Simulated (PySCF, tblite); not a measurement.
# C₃H₄F₂: bond homolysis, EPR parameters

Aim: compute the bond homolysis, EPR parameters of C₃H₄F₂ (`C=CC(F)F`).

Computed with tblite 0.8.0 and PySCF 2.14.0 and routines of our own; the level stands in each step. Atoms count from 0.

## 1. The starting structure

9 atoms, charge 0, multiplicity 1; geometry from: start built from the parent or by distance geometry.

## 2. Geometry optimisation with GFN2-xTB

Job settings and geometry (Å):

```
{"job": {"kind": "relax", "xc": "GFN2-xTB", "basis": "xTB"}, "charge": 0, "multiplicity": 1}
C      1.414600    -0.174700     0.277100
C      0.282700     0.369700    -0.284600
C     -1.087300    -0.114900    -0.025200
F     -1.686200    -0.446700    -1.225800
F     -1.862600     0.898000     0.490500
H      1.345300    -1.015900     0.953500
H      2.378600     0.246600     0.042200
H      0.394700     1.215900    -0.931800
H     -1.152700    -0.966000     0.653800
```

Launch:

```bash
OMP_NUM_THREADS=1 python redox_run.py task.json out
```

This one command runs all jobs of the session in turn.

Standard output:

```text
step      E/eV     max force
  0    -486.68574    3.523
  1    -486.74259    2.858
  2    -486.79970    0.329
  3    -486.80337    0.177
  4    -486.80615    0.141
  5    -486.80673    0.096
  6    -486.80771    0.066
  7    -486.80817    0.073
  8    -486.80860    0.078
  9    -486.80890    0.070
 10    -486.80930    0.063
 11    -486.80968    0.064
 12    -486.80994    0.047
 13    -486.81007    0.046
 14    -486.81018    0.043
 15    -486.81030    0.036
 16    -486.81042    0.039
 17    -486.81050    0.025
 18    -486.81055    0.025
 19    -486.81059    0.020
 20    -486.81061    0.012
 21    -486.81061    0.004
```

The steps of the relaxation:

| step | energy from step 0 (eV) | largest force (eV/Å) |
| --- | --- | --- |
| 0 | 0.0000 | 3.5225 |
| 1 | -0.0568 | 2.8580 |
| 2 | -0.1140 | 0.3291 |
| 3 | -0.1176 | 0.1769 |
| 4 | -0.1204 | 0.1410 |
| 5 | -0.1210 | 0.0957 |
| 6 | -0.1220 | 0.0657 |
| 7 | -0.1224 | 0.0725 |
| 8 | -0.1229 | 0.0781 |
| 9 | -0.1232 | 0.0702 |
| 10 | -0.1236 | 0.0628 |
| 11 | -0.1239 | 0.0640 |
| 12 | -0.1242 | 0.0465 |
| 13 | -0.1243 | 0.0461 |
| 14 | -0.1244 | 0.0426 |
| 15 | -0.1246 | 0.0365 |
| 16 | -0.1247 | 0.0389 |
| 17 | -0.1248 | 0.0245 |
| 18 | -0.1248 | 0.0252 |
| 19 | -0.1248 | 0.0196 |
| 20 | -0.1249 | 0.0117 |
| 21 | -0.1249 | 0.0041 |

Distances of close pairs at the start and the end, largest changes first:

| bond | before (Å) | after (Å) | change (Å) |
| --- | --- | --- | --- |
| C0–C1 | 1.376 | 1.319 | -0.057 |
| C2–F3 | 1.382 | 1.359 | -0.023 |
| C1–C2 | 1.476 | 1.497 | +0.021 |
| C2–F4 | 1.376 | 1.360 | -0.016 |
| C2–H8 | 1.091 | 1.101 | +0.010 |
| C1–H7 | 1.071 | 1.080 | +0.009 |
| C0–H5 | 1.082 | 1.078 | -0.004 |
| C0–H6 | 1.078 | 1.076 | -0.002 |

The end geometry stands in the next job.

## 3. Vibrational analysis with GFN2-xTB

Job settings and geometry (Å):

```
{"job": {"kind": "ir", "xc": "GFN2-xTB", "basis": "xTB"}, "charge": 0, "multiplicity": 1}
C      1.381172    -0.161565     0.266855
C      0.315745     0.387143    -0.282980
C     -1.075906    -0.104824    -0.032434
F     -1.678101    -0.461757    -1.197704
F     -1.848448     0.881701     0.495055
H      1.307848    -1.004640     0.934170
H      2.370765     0.212168     0.070773
H      0.377298     1.232465    -0.952633
H     -1.123250    -0.968701     0.648538
```

Standard output:

```text
mode    cm-1     km/mol
  1      55.8      1.04
  2     296.8      0.11
  3     328.6      6.83
  4     413.3     25.08
  5     566.2      8.67
  6     675.8      0.00
  7     898.2     14.05
  8     915.1      0.31
  9    1003.2    125.14
 10    1016.1    134.44
 11    1065.8    103.39
 12    1127.8     25.98
 13    1231.3      9.45
 14    1256.6     13.94
 15    1287.5     23.48
 16    1403.4      6.34
 17    1716.2      0.24
 18    2889.6     36.34
 19    3092.8      2.61
 20    3105.7     14.29
 21    3141.7     18.43
ZPE 164.410  H(298)-E 180.911  G(298)-E 89.490 kJ/mol  S 306.63 J/(mol K)
```

Which atoms move in the most intense modes:

| cm⁻¹ | km/mol | atoms |
| --- | --- | --- |
| 413 | 25.1 | F3 32 %, F4 32 %, C0 13 %, C1 12 % |
| 1003 | 125.1 | C2 50 %, F4 13 %, F3 13 % |
| 1016 | 134.4 | H7 36 %, H5 36 %, C2 12 % |
| 1066 | 103.4 | C2 48 %, F3 14 %, F4 14 % |
| 1128 | 26.0 | C2 32 %, C1 27 %, H7 21 % |
| 1288 | 23.5 | H8 38 %, H7 29 %, C2 16 % |
| 2890 | 36.3 | H8 93 % |
| 3142 | 18.4 | H6 71 %, H5 17 % |

## 4. Optimising the geometry at PBE0-D3(BJ)/def2-SVP

The job, as its differences from that of step 3:

```diff
@@ -1,2 +1,2 @@
-{"job": {"kind": "ir", "xc": "GFN2-xTB", "basis": "xTB"}, "charge": 0, "multiplicity": 1}
+{"job": {"xc": "PBE0", "basis": "def2-SVP", "d3": "d3bj", "grid": 1, "kind": "geom"}, "charge": 0, "multiplicity": 1}
 C      1.381172    -0.161565     0.266855
```

Standard output:

```text
step   0  E = -315.81510689  max force = 0.019473
step   1  E = -315.81564249  max force = 0.004907
step   2  E = -315.81587631  max force = 0.002393
step   3  E = -315.81598556  max force = 0.001128
step   4  E = -315.81603479  max force = 0.003463
step   5  E = -315.81611660  max force = 0.002527
step   6  E = -315.81616633  max force = 0.001280
step   7  E = -315.81617053  max force = 0.000371
optimisation converged
```

Wall time 18 s (1 thread of Arm Neoverse V1, shared host).

The steps of the relaxation:

```csv
step,energy from step 0 (eV),largest force component (eV/Å)
0,0.0000,1.0013
1,-0.0146,0.2523
2,-0.0209,0.1231
3,-0.0239,0.0580
4,-0.0252,0.1781
5,-0.0275,0.1299
6,-0.0288,0.0658
7,-0.0289,0.0191
```

Distances of close pairs at the start and the end, largest changes first:

```csv
bond,before (Å),after (Å),change (Å)
C0–H5,1.078,1.095,+0.017
C0–H6,1.076,1.093,+0.017
C1–H7,1.080,1.096,+0.015
C0–C1,1.319,1.330,+0.012
C1–C2,1.497,1.490,-0.007
C2–F4,1.360,1.353,-0.006
C2–F3,1.359,1.354,-0.005
C2–H8,1.101,1.105,+0.004
```

The end geometry stands in the next job.

```csv
at the end point,value
point group (found at 0.08 Å tolerance),Cs
"rotational constants (GHz, main isotopes)","9.213, 3.724, 2.959"
dipole moment (D),2.19
```

## 5. Harmonic vibrations (C3H4F2): PBE0-D3(BJ)/def2-SVP

Job settings and geometry (Å):

```
{"job": {"xc": "PBE0", "basis": "def2-SVP", "d3": "d3bj", "grid": 2, "kind": "hessian"}, "charge": 0, "multiplicity": 1}
C      1.375028    -0.297559     0.139221
C      0.310043     0.368559    -0.298916
C     -1.086939    -0.003961     0.060477
F     -1.799704    -0.272293    -1.059257
F     -1.698918     1.031999     0.679573
H      1.269286    -1.167928     0.795236
H      2.390728    -0.003941    -0.136489
H      0.401283     1.240880    -0.955452
H     -1.135199    -0.885791     0.724247
```

Standard output:

```text
coarse grid: 7912 points
cycle   1  E = -315.6902057413  dE =  5.334e-01  |g| = 6.804e-01  |ddm| = 2.976e+00
cycle   2  E = -315.6270322450  dE =  6.317e-02  |g| = 9.342e-01  |ddm| = 1.122e+00
cycle   3  E = -315.7710216297  dE = -1.440e-01  |g| = 6.079e-02  |ddm| = 6.652e-01
cycle   4  E = -315.7716778088  dE = -6.562e-04  |g| = 3.092e-02  |ddm| = 7.853e-02
cycle   5  E = -315.7719000267  dE = -2.222e-04  |g| = 1.013e-02  |ddm| = 3.236e-02
cycle   6  E = -315.7719252143  dE = -2.519e-05  |g| = 2.266e-03  |ddm| = 1.035e-02
cycle   7  E = -315.7719265555  dE = -1.341e-06  |g| = 3.156e-04  |ddm| = 2.192e-03
final grid: 78320 points
cycle   8  E = -315.8161071116  dE = -1.935e-05  |g| = 6.474e-03  |ddm| = 1.654e-02
cycle   9  E = -315.8161024558  dE =  4.656e-06  |g| = 8.474e-03  |ddm| = 1.190e-02
cycle  10  E = -315.8161163100  dE = -1.385e-05  |g| = 6.724e-04  |ddm| = 6.495e-03
cycle  11  E = -315.8161164043  dE = -9.422e-08  |g| = 1.173e-04  |ddm| = 6.513e-04
cycle  12  E = -315.8161164063  dE = -2.028e-09  |g| = 6.536e-05  |ddm| = 1.398e-04
cycle  13  E = -315.8161164074  dE = -1.069e-09  |g| = 1.587e-05  |ddm| = 6.988e-05
cycle  14  E = -315.8161164074  dE = -6.202e-11  |g| = 4.534e-06  |ddm| = 1.610e-05
converged SCF energy = -315.8161164074

mode    cm-1
  1      97.0
  2     323.4
  3     331.7
  4     456.1
  5     626.6
  6     714.3
  7     920.9
  8     978.0
  9    1023.4
 10    1144.3
 11    1164.0
 12    1188.3
 13    1289.9
 14    1370.2
 15    1382.2
 16    1456.0
 17    1760.2
 18    3086.2
 19    3163.8
 20    3199.1
 21    3270.2
ZPE 173.134  H(298)-E 188.938  G(298)-E 98.722 kJ/mol  S 302.59 J/(mol K)
```

It took 89 s on 1 thread of Arm Neoverse V1, shared host; peak memory 1.4 GiB.

Zero-point energy 173.13 kJ/mol (xTB gave 164.41).

## 6. Single point (C₃H₄F₂): M06-2X/def2-TZVP

Geometry: PBE0-D3(BJ)/def2-SVP.

The job, as its differences from that of step 5:

```diff
@@ -1,2 +1,2 @@
-{"job": {"xc": "PBE0", "basis": "def2-SVP", "d3": "d3bj", "grid": 2, "kind": "hessian"}, "charge": 0, "multiplicity": 1}
+{"job": {"kind": "sp", "xc": "M06-2X", "basis": "def2-TZVP", "grid": 3}, "charge": 0, "multiplicity": 1}
 C      1.375028    -0.297559     0.139221
```

Standard output:

```text
coarse grid: 36032 points
cycle   1  E = -316.3124845424  dE =  6.947e-01  |g| = 6.756e-01  |ddm| = 2.187e+00
cycle   2  E = -316.3025030830  dE =  9.981e-03  |g| = 7.878e-01  |ddm| = 6.710e-01
cycle   3  E = -316.3938113956  dE = -9.131e-02  |g| = 4.881e-02  |ddm| = 3.256e-01
cycle   4  E = -316.3941395290  dE = -3.281e-04  |g| = 2.820e-02  |ddm| = 4.409e-02
cycle   5  E = -316.3943085030  dE = -1.690e-04  |g| = 7.411e-03  |ddm| = 2.102e-02
cycle   6  E = -316.3943200967  dE = -1.159e-05  |g| = 2.580e-03  |ddm| = 6.430e-03
cycle   7  E = -316.3943216984  dE = -1.602e-06  |g| = 3.727e-04  |ddm| = 1.725e-03
final grid: 110112 points
cycle   8  E = -316.3950685665  dE = -8.381e-06  |g| = 1.826e-03  |ddm| = 1.270e-02
cycle   9  E = -316.3950686931  dE = -1.266e-07  |g| = 1.711e-03  |ddm| = 1.946e-03
cycle  10  E = -316.3950690822  dE = -3.891e-07  |g| = 2.022e-04  |ddm| = 8.939e-04
cycle  11  E = -316.3950690910  dE = -8.742e-09  |g| = 8.835e-05  |ddm| = 1.919e-04
converged SCF energy = -316.3950690910
```

Run time: 11 s. Hardware: 1 thread of Arm Neoverse V1, shared host; peak memory 0.58 GiB.

## 7. Relaxing the molecule with GFN2-xTB

This step treats C₃H₄F radical, labelled `C=C[CH]F` (the label fixes atoms and charge, not where charge and spin sit).

Job settings and geometry (Å):

```
{"job": {"kind": "relax", "xc": "GFN2-xTB", "basis": "xTB"}, "charge": 0, "multiplicity": 2}
C      1.391300    -0.303700     0.133900
C      0.299300     0.377200    -0.321900
C     -1.069500    -0.011600     0.063700
F     -1.701400     1.046600     0.659000
H      1.266100    -1.171800     0.806600
H      2.379700    -0.005700    -0.145300
H      0.401700     1.246700    -0.966500
H     -1.123800    -0.876800     0.729300
```

Standard output:

```text
step      E/eV     max force
  0    -355.73260    2.853
  1    -355.87710    1.879
  2    -356.00739    1.246
  3    -356.07832    0.842
  4    -356.14359    0.797
  5    -356.19593    0.820
  6    -356.22816    0.723
  7    -356.26358    0.509
  8    -356.29833    0.694
  9    -356.34453    0.904
 10    -356.38648    0.797
 11    -356.41704    0.673
 12    -356.43735    0.633
 13    -356.45358    0.388
 14    -356.47299    0.204
 15    -356.47653    0.183
 16    -356.47875    0.160
 17    -356.48174    0.163
 18    -356.48408    0.122
 19    -356.48503    0.083
 20    -356.48540    0.081
 21    -356.48596    0.090
 22    -356.48707    0.122
 23    -356.48855    0.115
 24    -356.48955    0.069
 25    -356.48992    0.047
 26    -356.49009    0.040
 27    -356.49019    0.034
 28    -356.49026    0.017
 29    -356.49029    0.013
 30    -356.49031    0.010
```

Relaxation path:

```csv
step,energy from step 0 (eV),largest force (eV/Å)
0,0.0000,2.8529
1,-0.1445,1.8789
2,-0.2748,1.2458
3,-0.3457,0.8423
4,-0.4110,0.7966
5,-0.4633,0.8199
6,-0.4956,0.7226
7,-0.5310,0.5087
8,-0.5657,0.6945
9,-0.6119,0.9045
10,-0.6539,0.7971
11,-0.6844,0.6733
12,-0.7047,0.6332
13,-0.7210,0.3876
14,-0.7404,0.2041
15,-0.7439,0.1828
16,-0.7462,0.1600
17,-0.7491,0.1633
18,-0.7515,0.1221
19,-0.7524,0.0830
20,-0.7528,0.0810
21,-0.7534,0.0901
22,-0.7545,0.1219
23,-0.7559,0.1146
24,-0.7570,0.0690
25,-0.7573,0.0467
26,-0.7575,0.0404
27,-0.7576,0.0345
28,-0.7577,0.0173
29,-0.7577,0.0129
30,-0.7577,0.0101
```

Close pairs (by a distance rule), those that changed most:

```
 bond  before (Å)  after (Å)  change (Å)
C1–C2       1.474      1.372      -0.103
C0–H4       1.105      1.075      -0.030
C2–F3       1.369      1.340      -0.029
C2–H7       1.093      1.078      -0.015
C1–H6       1.087      1.082      -0.005
C0–H5       1.069      1.073      +0.004
C0–C1       1.365      1.369      +0.004
```

The final coordinates are the input of the step that follows.

## 8. Infrared spectrum with GFN2-xTB

Job settings and geometry (Å):

```
{"job": {"kind": "ir", "xc": "GFN2-xTB", "basis": "xTB"}, "charge": 0, "multiplicity": 2}
C      1.430938    -0.358353     0.075005
C      0.320808     0.415703    -0.129988
C     -0.925769     0.107524     0.351873
F     -1.970400     0.912238     0.112405
H      1.377975    -1.270835     0.640925
H      2.385693    -0.073926    -0.323642
H      0.410434     1.328170    -0.704560
H     -1.186253    -0.759439     0.936750
```

Standard output:

```text
mode    cm-1     km/mol
  1     235.8      2.39
  2     285.3      2.98
  3     510.0      9.41
  4     518.9      4.19
  5     636.2      3.79
  6     766.3     25.33
  7     930.6     14.15
  8     973.9     28.40
  9    1127.4    125.32
 10    1216.9      5.52
 11    1234.8      2.67
 12    1312.3     26.85
 13    1449.3     40.84
 14    1503.6     32.44
 15    3072.2      7.99
 16    3103.7     24.34
 17    3126.4     19.29
 18    3169.2     22.28
ZPE 150.567  H(298)-E 165.119  G(298)-E 79.439 kJ/mol  S 287.37 J/(mol K)
```

The strongest bands and the atoms that carry them (share of the mass-weighted mode):

```csv
cm⁻¹,km/mol,atoms
766,25.3,"H5 38 %, H4 33 %, C0 24 %"
974,28.4,"H6 71 %, H4 11 %, C1 10 %"
1127,125.3,"C2 38 %, F3 28 %, H7 16 %"
1312,26.9,"C1 25 %, H4 24 %, H5 20 %, C2 16 %"
1449,40.8,"H5 27 %, C2 22 %, C0 19 %, H4 18 %"
1504,32.4,"C1 48 %, C2 20 %, C0 16 %"
3104,24.3,H7 88 %
3169,22.3,"H5 69 %, H4 20 %"
```

## 9. Geometry optimisation at PBE0-D3(BJ)/def2-SVP

This step treats C₃H₄F radical, labelled `C=C[CH]F` (the label fixes atoms and charge, not where charge and spin sit).

The job, as its differences from that of step 8:

```diff
@@ -1,2 +1,2 @@
-{"job": {"kind": "ir", "xc": "GFN2-xTB", "basis": "xTB"}, "charge": 0, "multiplicity": 2}
+{"job": {"xc": "PBE0", "basis": "def2-SVP", "d3": "d3bj", "grid": 1, "kind": "geom"}, "charge": 0, "multiplicity": 2}
 C      1.430938    -0.358353     0.075005
```

Standard output:

```text
step   0  E = -216.09730333  max force = 0.013862
step   1  E = -216.09845491  max force = 0.002616
step   2  E = -216.09846897  max force = 0.000182
optimisation converged
```

Wall time 7 s (1 thread of Arm Neoverse V1, shared host).

Along the way:

```
step  energy from step 0 (eV)  largest force component (eV/Å)
   0                   0.0000                          0.7128
   1                  -0.0313                          0.1345
   2                  -0.0317                          0.0094
```

Close pairs (by a distance rule), those that changed most:

| bond | before (Å) | after (Å) | change (Å) |
| --- | --- | --- | --- |
| C0–H4 | 1.075 | 1.093 | +0.018 |
| C0–H5 | 1.073 | 1.091 | +0.018 |
| C2–H7 | 1.078 | 1.094 | +0.016 |
| C0–C1 | 1.369 | 1.384 | +0.015 |
| C1–H6 | 1.082 | 1.096 | +0.014 |
| C2–F3 | 1.340 | 1.328 | -0.012 |
| C1–C2 | 1.372 | 1.379 | +0.007 |

The final coordinates are the input of the step that follows.

| at the end point | value |
| --- | --- |
| point group (found at 0.08 Å tolerance) | Cs |
| rotational constants (GHz, main isotopes) | 48.629, 4.191, 3.859 |
| dipole moment (D) | 1.07 |
| ⟨S²⟩ | 0.789 |

## 10. Harmonic vibrations (C3H4F radical): PBE0-D3(BJ)/def2-SVP

Job settings and geometry (Å):

```
{"job": {"xc": "PBE0", "basis": "def2-SVP", "d3": "d3bj", "grid": 2, "kind": "hessian"}, "charge": 0, "multiplicity": 2}
C      1.443499    -0.359224     0.082474
C      0.315748     0.415024    -0.129329
C     -0.942788     0.110225     0.344760
F     -1.973048     0.910309     0.097064
H      1.396516    -1.287576     0.658188
H      2.412158    -0.062102    -0.321645
H      0.397114     1.340188    -0.710924
H     -1.201678    -0.770182     0.939778
```

Standard output:

```text
coarse grid: 6824 points
cycle   1  E = -216.0206084852  dE =  3.575e-01  |g| = 3.249e-01  |ddm| = 2.029e+00
cycle   2  E = -215.9829795100  dE =  3.763e-02  |g| = 4.505e-01  |ddm| = 6.478e-01
cycle   3  E = -216.0662113418  dE = -8.323e-02  |g| = 4.533e-02  |ddm| = 3.937e-01
cycle   4  E = -216.0674930189  dE = -1.282e-03  |g| = 2.574e-02  |ddm| = 7.456e-02
cycle   5  E = -216.0679942787  dE = -5.013e-04  |g| = 9.561e-03  |ddm| = 3.654e-02
cycle   6  E = -216.0681077761  dE = -1.135e-04  |g| = 5.007e-03  |ddm| = 1.892e-02
cycle   7  E = -216.0681382000  dE = -3.042e-05  |g| = 1.644e-03  |ddm| = 1.135e-02
cycle   8  E = -216.0681403811  dE = -2.181e-06  |g| = 9.057e-04  |ddm| = 3.343e-03
final grid: 66720 points
cycle   9  E = -216.0984663982  dE = -1.489e-05  |g| = 3.293e-03  |ddm| = 1.028e-02
cycle  10  E = -216.0984655152  dE =  8.830e-07  |g| = 3.806e-03  |ddm| = 6.406e-03
cycle  11  E = -216.0984720433  dE = -6.528e-06  |g| = 6.403e-04  |ddm| = 3.709e-03
cycle  12  E = -216.0984721895  dE = -1.461e-07  |g| = 4.652e-05  |ddm| = 6.695e-04
cycle  13  E = -216.0984721911  dE = -1.584e-09  |g| = 2.253e-05  |ddm| = 8.244e-05
cycle  14  E = -216.0984721914  dE = -3.317e-10  |g| = 1.427e-05  |ddm| = 3.521e-05
cycle  15  E = -216.0984721916  dE = -1.662e-10  |g| = 3.884e-06  |ddm| = 2.427e-05
cycle  16  E = -216.0984721916  dE = -2.387e-11  |g| = 2.352e-06  |ddm| = 1.024e-05
converged SCF energy = -216.0984721916

mode    cm-1
  1     252.6
  2     296.5
  3     526.1
  4     542.2
  5     698.7
  6     763.9
  7     940.7
  8     966.0
  9    1177.9
 10    1224.4
 11    1291.5
 12    1326.7
 13    1495.2
 14    1560.8
 15    3174.1
 16    3190.6
 17    3224.0
 18    3289.3
ZPE 155.163  H(298)-E 169.444  G(298)-E 84.210 kJ/mol  S 285.87 J/(mol K)
```

It took 92 s on 1 thread of Arm Neoverse V1, shared host; peak memory 1.3 GiB.

Zero-point energy 155.16 kJ/mol (xTB gave 150.57).

## 11. Single point (C3H4F radical): M06-2X/def2-TZVP

Geometry: PBE0-D3(BJ)/def2-SVP.

The job, as its differences from that of step 10:

```diff
@@ -1,2 +1,2 @@
-{"job": {"xc": "PBE0", "basis": "def2-SVP", "d3": "d3bj", "grid": 2, "kind": "hessian"}, "charge": 0, "multiplicity": 2}
+{"job": {"kind": "sp", "xc": "M06-2X", "basis": "def2-TZVP", "grid": 3}, "charge": 0, "multiplicity": 2}
 C      1.443499    -0.359224     0.082474
```

Standard output:

```text
coarse grid: 30728 points
cycle   1  E = -216.4415931473  dE =  5.031e-01  |g| = 3.165e-01  |ddm| = 1.456e+00
cycle   2  E = -216.4387821515  dE =  2.811e-03  |g| = 3.619e-01  |ddm| = 3.851e-01
cycle   3  E = -216.4850202313  dE = -4.624e-02  |g| = 2.948e-02  |ddm| = 1.935e-01
cycle   4  E = -216.4858357505  dE = -8.155e-04  |g| = 1.593e-02  |ddm| = 3.884e-02
cycle   5  E = -216.4860721794  dE = -2.364e-04  |g| = 7.521e-03  |ddm| = 1.861e-02
cycle   6  E = -216.4861580311  dE = -8.585e-05  |g| = 3.042e-03  |ddm| = 1.259e-02
cycle   7  E = -216.4861767326  dE = -1.870e-05  |g| = 9.522e-04  |ddm| = 8.499e-03
cycle   8  E = -216.4861775498  dE = -8.172e-07  |g| = 2.860e-04  |ddm| = 1.492e-03
final grid: 95848 points
cycle   9  E = -216.4869213753  dE = -5.381e-06  |g| = 9.200e-04  |ddm| = 7.591e-03
cycle  10  E = -216.4869214852  dE = -1.099e-07  |g| = 8.738e-04  |ddm| = 1.046e-03
cycle  11  E = -216.4869217391  dE = -2.539e-07  |g| = 1.223e-04  |ddm| = 5.142e-04
cycle  12  E = -216.4869217512  dE = -1.209e-08  |g| = 6.059e-05  |ddm| = 1.934e-04
cycle  13  E = -216.4869217538  dE = -2.664e-09  |g| = 2.226e-05  |ddm| = 5.699e-05
converged SCF energy = -216.4869217538
```

Run time: 15 s. Hardware: 1 thread of Arm Neoverse V1, shared host.

## 12. Optimising the geometry with GFN2-xTB

This step treats C2H3 radical, labelled `[CH]=C` (the label fixes atoms and charge, not where charge and spin sit).

Job settings and geometry (Å):

```
{"job": {"kind": "relax", "xc": "GFN2-xTB", "basis": "xTB"}, "charge": 0, "multiplicity": 2}
C      1.391300    -0.303700     0.133900
C      0.299300     0.377200    -0.321900
H      1.286700    -1.175500     0.798400
H      2.388200     0.010700    -0.157100
H      0.398100     1.237000    -0.944100
```

Standard output:

```text
step      E/eV     max force
  0    -153.82403    4.426
  1    -153.93328    3.663
  2    -154.01885    0.815
  3    -154.03069    0.424
  4    -154.04356    0.400
  5    -154.05039    0.478
  6    -154.06729    0.450
  7    -154.07374    0.258
  8    -154.07727    0.238
  9    -154.08037    0.221
 10    -154.08254    0.168
 11    -154.08340    0.091
 12    -154.08364    0.041
 13    -154.08372    0.030
 14    -154.08377    0.025
 15    -154.08380    0.014
 16    -154.08382    0.009
```

Step by step:

```csv
step,energy from step 0 (eV),largest force (eV/Å)
0,0.0000,4.4262
1,-0.1093,3.6626
2,-0.1948,0.8155
3,-0.2067,0.4241
4,-0.2195,0.3997
5,-0.2264,0.4781
6,-0.2433,0.4501
7,-0.2497,0.2581
8,-0.2532,0.2377
9,-0.2563,0.2212
10,-0.2585,0.1681
11,-0.2594,0.0914
12,-0.2596,0.0410
13,-0.2597,0.0298
14,-0.2597,0.0250
15,-0.2598,0.0145
16,-0.2598,0.0094
```

Close pairs (by a distance rule), those that changed most:

```csv
bond,before (Å),after (Å),change (Å)
C0–C1,1.365,1.288,-0.078
C0–H2,1.101,1.082,-0.019
C0–H3,1.085,1.094,+0.009
C1–H4,1.066,1.065,-0.001
```

The next job starts from the end point, and lists it.

## 13. Vibrational analysis with GFN2-xTB

Job settings and geometry (Å):

```
{"job": {"kind": "ir", "xc": "GFN2-xTB", "basis": "xTB"}, "charge": 0, "multiplicity": 2}
C      1.401293    -0.286732     0.123013
C      0.414056     0.402974    -0.332884
H      1.256753    -1.142977     0.768064
H      2.452975    -0.076575    -0.094009
H      0.238535     1.249026    -0.954955
```

Standard output:

```text
mode    cm-1     km/mol
  1     651.9     30.15
  2     735.1      0.01
  3     948.6     48.18
  4     964.5      8.86
  5    1356.0      6.35
  6    1729.8      5.06
  7    2834.2     20.30
  8    3030.9     13.68
  9    3193.8     16.93
ZPE 92.381  H(298)-E 103.165  G(298)-E 33.363 kJ/mol  S 234.12 J/(mol K)
```

Which atoms move in the most intense modes:

```csv
cm⁻¹,km/mol,atoms
652,30.1,"H4 72 %, H3 13 %"
949,48.2,"H2 50 %, H4 26 %, C0 12 %, H3 11 %"
964,8.9,"H3 29 %, H2 26 %, C0 21 %, C1 15 %"
1356,6.3,"H2 51 %, H3 43 %"
1730,5.1,"C0 49 %, C1 45 %"
2834,20.3,H3 93 %
3031,13.7,H2 92 %
3194,16.9,H4 91 %
```

[end of part 1 of 4]
